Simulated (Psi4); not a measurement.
# CH3B (SMILES B[CH]): UHF/pcseg-0 (density fitting), part 2 of 2

Psi4 1.11. Earlier steps stand in the parts before.

### 3 The distorted shape, same level

Input file run.py:

```python
import psi4

psi4.set_memory('1600 MB')
psi4.set_num_threads(1)
psi4.set_output_file('run.log', False)

geom = psi4.geometry("""
0 3
B     -0.051603    -0.292872     0.272620
C      0.808387     0.888078     0.202010
H     -0.007703    -1.009722     1.210800
H     -1.104620    -0.672740    -0.931370
H      1.558927     1.521378     0.621860
units angstrom
""")

psi4.set_options({
    'basis': 'pcseg-0',
    'reference': 'uhf',
    'scf_type': 'df',
})

E = psi4.properties('hf', properties=['dipole_polarizabilities'])
print(f'total energy {E:.8f} hartree = {E * 27.211386:.5f} eV')
for k, v in sorted(psi4.core.scalar_variables().items()):
    print(f'{k:45s} {v:18.10f}')
```

On the command line:

```console
$ python run.py
```

run.log:

```text
h
    h
    h

    -----------------------------------------------------------------------

    Memory:     1.5 GiB
    Threads:    1
                ecpint, einsums, f̶o̶r̶t̶e̶, gauxc, gcp, g̶d̶m̶a̶, geometric, g̶p̶u̶_̶d̶f̶c̶c̶,
                i̶n̶t̶e̶g̶r̶a̶t̶o̶r̶x̶x̶, i̶p̶i̶, libefp, m̶d̶i̶, m̶p̶2̶d̶, m̶r̶c̶c̶, ooo,
                o̶p̶e̶n̶f̶e̶r̶m̶i̶o̶n̶p̶s̶i̶4̶, pcmsolver, p̶s̶i̶4̶f̶o̶c̶k̶c̶i̶, p̶s̶i̶x̶a̶s̶,
                p̶y̶e̶i̶n̶s̶u̶m̶s̶, r̶e̶s̶p̶, s̶i̶m̶i̶n̶t̶, s̶n̶s̶m̶p̶2̶,
                v̶2̶r̶d̶m̶_̶c̶a̶s̶s̶c̶f̶

   => Loading Basis Set <=

    Name: PCSEG-0
    Role: ORBITAL
    Keyword: BASIS

         ---------------------------------------------------------
                                   SCF
                              UHF Reference
                        1 Threads,   1525 MiB Core
         ---------------------------------------------------------

  ==> Geometry <==

    Molecular point group: c1
    Full point group: C1

    Geometry (in Angstrom), charge = 0, multiplicity = 3:

       Center              X                  Y                   Z               Mass
    ------------   -----------------  -----------------  -----------------  -----------------
         B           -0.419701579487    -0.572145827289     0.029318311151    11.009305360000
         C            0.440288420513     0.608804172711    -0.041291688849    12.000000000000
         H           -0.375801579487    -1.288995827289     0.967498311151     1.007825032230
         H           -1.472718579487    -0.952013827289    -1.174671688849     1.007825032230
         H            1.190828420513     1.242104172711     0.378558311151     1.007825032230

  Running in c1 symmetry.

  Rotational constants: A =      5.44848  B =      0.85869  C =      0.74179 [cm^-1]
  Rotational constants: A = 163341.37384  B =  25742.97926  C =  22238.18940 [MHz]
  Nuclear repulsion =   21.837139374260918

  Charge       = 0
  Multiplicity = 3
  Electrons    = 14
  Nalpha       = 8
  Nbeta        = 6

  ==> Algorithm <==

  SCF Algorithm Type is DF.
  DIIS enabled.
  MOM disabled.
  Fractional occupation disabled.
  Guess Type is SAD.
  Energy threshold   = 1.00e-06
  Density threshold  = 1.00e-06
  Integral threshold = 1.00e-12

  ==> Primary Basis <==

  Basis Set: PCSEG-0
    Blend: PCSEG-0
    Number of shells: 16
    Number of basis functions: 24
    Number of Cartesian functions: 24
    Spherical Harmonics?: true
    Max angular momentum: 1

   => Loading Basis Set <=

    Name: (PCSEG-0 AUX)
    Role: JKFIT
    Keyword: DF_BASIS_SCF

  ==> Integral Setup <==

  DFHelper Memory: AOs need 0.001 GiB; user supplied 1.118 GiB.
  SCF_SUBTYPE=INCORE selected. In-core MEM_DF algorithm will be used.
  Using in-core AOs.

  ==> MemDFJK: Density-Fitted J/K Matrices <==

    J tasked:                   Yes
    K tasked:                   Yes
    wK tasked:                   No
    Memory [MiB]:              1144
    Algorithm:                 Core
    Schwarz Cutoff:           1E-12
    Mask sparsity (%):       0.0000
    Fitting Condition:        1E-10

   => Auxiliary Basis Set <=

  Basis Set: (PCSEG-0 AUX)
    Blend: DEF2-UNIVERSAL-JKFIT
    Number of shells: 68
    Number of basis functions: 204
    Number of Cartesian functions: 238
    Spherical Harmonics?: true
    Max angular momentum: 4

  Minimum eigenvalue in the overlap matrix is 1.4003885596E-02.
  Reciprocal condition number of the overlap matrix is 3.5443118711E-03.
    Using symmetric orthogonalization.

  ==> Pre-Iterations <==

  SCF Guess: Superposition of Atomic Densities via on-the-fly atomic UHF (no occupation information).

   -------------------------
    Irrep   Nso     Nmo
   -------------------------
     A         24      24
   -------------------------
    Total      24      24
   -------------------------

  ==> Iterations <==

                           Total Energy        Delta E     RMS |[F,P]|

   @DF-UHF iter SAD:   -62.91852567179998   -6.29185e+01   0.00000e+00
   @DF-UHF iter   1:   -63.92278121822742   -1.00426e+00   6.35748e-03 ADIIS/DIIS
   @DF-UHF iter   2:   -63.95676581911074   -3.39846e-02   2.95534e-03 ADIIS/DIIS
   @DF-UHF iter   3:   -63.96631516788123   -9.54935e-03   1.54527e-03 ADIIS/DIIS
   @DF-UHF iter   4:   -63.96985695503457   -3.54179e-03   6.16642e-04 ADIIS/DIIS
   @DF-UHF iter   5:   -63.97046897949649   -6.12024e-04   2.16082e-04 ADIIS/DIIS
   @DF-UHF iter   6:   -63.97053831323768   -6.93337e-05   6.32766e-05 DIIS
   @DF-UHF iter   7:   -63.97054399671772   -5.68348e-06   2.03911e-05 DIIS
   @DF-UHF iter   8:   -63.97054452670218   -5.29984e-07   1.01308e-05 DIIS
   @DF-UHF iter   9:   -63.97054472402851   -1.97326e-07   6.79754e-06 DIIS
   @DF-UHF iter  10:   -63.97054490280912   -1.78781e-07   3.92965e-06 DIIS
   @DF-UHF iter  11:   -63.97054496972704   -6.69179e-08   1.21140e-06 DIIS
   @DF-UHF iter  12:   -63.97054497312268   -3.39564e-09   4.56934e-07 DIIS
  Energy and wave function converged.

  ==> Post-Iterations <==

   @Spin Contamination Metric:   2.494611620E-02
   @S^2 Expected:                2.000000000E+00
   @S^2 Observed:                2.024946116E+00
   @S   Expected:                1.000000000E+00
   @S   Observed:                1.000000000E+00

    Orbital Energies [Eh]
    ---------------------

    Alpha Occupied:

       1A    -11.280612     2A     -7.658005     3A     -0.985041
       4A     -0.701229     5A     -0.584852     6A     -0.485701
       7A     -0.444771     8A     -0.381853

    Alpha Virtual:

       9A      0.115568    10A      0.187155    11A      0.236958
      12A      0.298984    13A      0.325844    14A      0.453826
      15A      0.666931    16A      0.692857    17A      0.724876
      18A      0.851413    19A      0.886983    20A      1.008209
      21A      1.080991    22A      1.108914    23A      1.188153
      24A      1.325009

    Beta Occupied:

       1A    -11.237637     2A     -7.661873     3A     -0.824353
       4A     -0.669361     5A     -0.547728     6A     -0.421656

    Beta Virtual:

       7A      0.017270     8A      0.105331     9A      0.220610
      10A      0.226691    11A      0.255541    12A      0.318088
      13A      0.352138    14A      0.463186    15A      0.703807
      16A      0.712663    17A      0.728259    18A      0.915349
      19A      0.934453    20A      1.100296    21A      1.146483
      22A      1.178373    23A      1.238132    24A      1.366495

    Final Occupation by Irrep:
              A
    DOCC [     6 ]
    SOCC [     2 ]
    NA   [     8 ]
    NB   [     6 ]

  @DF-UHF Final Energy:   -63.97054497312268

   => Energetics <=

    Nuclear Repulsion Energy =             21.8371393742609179
    One-Electron Energy =                -127.7306885614003278
    Two-Electron Energy =                  41.9230042140167285
    Total Energy =                        -63.9705449731226850

  UHF NO Occupations:
  HONO-2 :    6  A 1.9930776
  HONO-1 :    7  A 1.0000000
  HONO-0 :    8  A 1.0000000
  LUNO+0 :    9  A 0.0069224
  LUNO+1 :   10  A 0.0041957
  LUNO+2 :   11  A 0.0012254
  LUNO+3 :   12  A 0.0001621

Computation Completed

Properties will be evaluated at   0.000000,   0.000000,   0.000000 [a0]

Properties computed using the HF density matrix

 Multipole Moments:

 ------------------------------------------------------------------------------------
     Multipole            Electronic (a.u.)      Nuclear  (a.u.)        Total (a.u.)
 ------------------------------------------------------------------------------------

 L = 1.  Multiply by 2.5417464519 to convert [e a0] to [Debye]
 Dipole X            :          0.6945212           -0.2163153            0.4782059
 Dipole Y            :          0.6826836           -0.3908135            0.2918701
 Dipole Z            :          0.2695269            0.1327086            0.4022355
 Magnitude           :                                                    0.6896829

 ------------------------------------------------------------------------------------

         ---------------------------------------------------------
                       CPSCF Linear Response Solver
         ---------------------------------------------------------

   ==> Requested Responses <==

    Dipole polarizabilities

   ==> Coupled-Perturbed UHF Solver <==

    Maxiter             =         100
    Convergence         =   1.000E-06
    Number of equations =           6
   -----------------------------------------------------
     Iter   Residual RMS      Max RMS  Remain  Time [s]
   -----------------------------------------------------
    Guess      1.788e+00    1.799e+00       3         0
        1      4.617e-01    5.246e-01       3         0
        2      1.395e-01    1.556e-01       3         0
        3      5.601e-02    6.694e-02       3         0
        4      2.640e-02    3.205e-02       3         0
        5      1.906e-02    2.231e-02       3         0
        6      1.101e-02    1.336e-02       3         0
        7      3.679e-03    4.501e-03       3         0
        8      1.500e-03    1.757e-03       3         0
        9      6.150e-04    6.856e-04       3         0
       10      1.737e-04    1.995e-04       3         0
       11      4.307e-05    5.151e-05       3         0
       12      1.203e-05    1.492e-05       3         0
       13      3.548e-06    4.210e-06       3         0
       14      7.824e-07    9.187e-07       0         0
   -----------------------------------------------------

    Solver has converged.

   ==> Response Properties <==

    => Dipole polarizabilities <=

              X          Y          Z
    ----- ---------- ---------- ----------
      X     24.21930    9.13884    7.62880
      Y      9.13884   23.66215    0.79367
      Z      7.62880    0.79367   23.48724

	total time  =          0 seconds =       0.00 minutes
```

Standard output:

```text
total energy -63.97054497 hartree = -1740.72719 eV
CURRENT ENERGY                                    -63.9705449731
CURRENT REFERENCE ENERGY                          -63.9705449731
DD SOLVATION ENERGY                                 0.0000000000
DIPOLE POLARIZABILITY XX                           24.2193006004
DIPOLE POLARIZABILITY XY                            9.1388383793
DIPOLE POLARIZABILITY XZ                            7.6288002417
DIPOLE POLARIZABILITY YX                            9.1388387602
DIPOLE POLARIZABILITY YY                           23.6621524689
DIPOLE POLARIZABILITY YZ                            0.7936712331
DIPOLE POLARIZABILITY ZX                            7.6287998974
DIPOLE POLARIZABILITY ZY                            0.7936706611
DIPOLE POLARIZABILITY ZZ                           23.4872391381
HF KINETIC ENERGY                                  63.7111479884
HF POTENTIAL ENERGY                              -127.6816929615
HF TOTAL ENERGY                                   -63.9705449731
HF VIRIAL RATIO                                     2.0040714536
NUCLEAR REPULSION ENERGY                           21.8371393743
ONE-ELECTRON ENERGY                              -127.7306885614
PCM POLARIZATION ENERGY                             0.0000000000
PE ENERGY                                           0.0000000000
SCF ITERATION ENERGY                              -63.9705449731
SCF ITERATIONS                                     12.0000000000
SCF TOTAL ENERGY                                  -63.9705449731
TWO-ELECTRON ENERGY                                41.9230042140
```

It took 1.1 s on 1 thread of INTEL XEON PLATINUM 8581C at 2.30GHz (Emerald Rapids), shared host; peak memory 0.18 GiB.

### 4 Outcome

The summary covers parts 1 to 2.

At UHF/pcseg-0 (density fitting):

| quantity | value |
| --- | --- |
| first shape: total energy | -64.01844 Eh |
| first shape: dipole moment | 0.91 D |
| first shape: HOMO energy (highest over α and β) | -10.60 eV |
| first shape: LUMO energy (lowest over α and β) | 0.81 eV |
| first shape: ⟨S²⟩ | 2.015 |
| first shape: mean static polarisability | 19.2 bohr³ |
| distorted shape: total energy | -63.97054 Eh |
| distorted shape: dipole moment | 1.75 D |
| distorted shape: HOMO energy (highest over α and β) | -10.39 eV |
| distorted shape: LUMO energy (lowest over α and β) | 0.47 eV |
| distorted shape: ⟨S²⟩ | 2.025 |
| distorted shape: mean static polarisability | 23.8 bohr³ |
| energy change with the B1–H4 bond stretched from 1.174 to 1.644 Å | 1.303 eV |

**Reading.** With the B1–H4 bond stretched from 1.174 to 1.644 Å the energy rises by 1.30 eV (30 kcal/mol). The first shape isn't relaxed at this level, so the change isn't measured from a minimum.
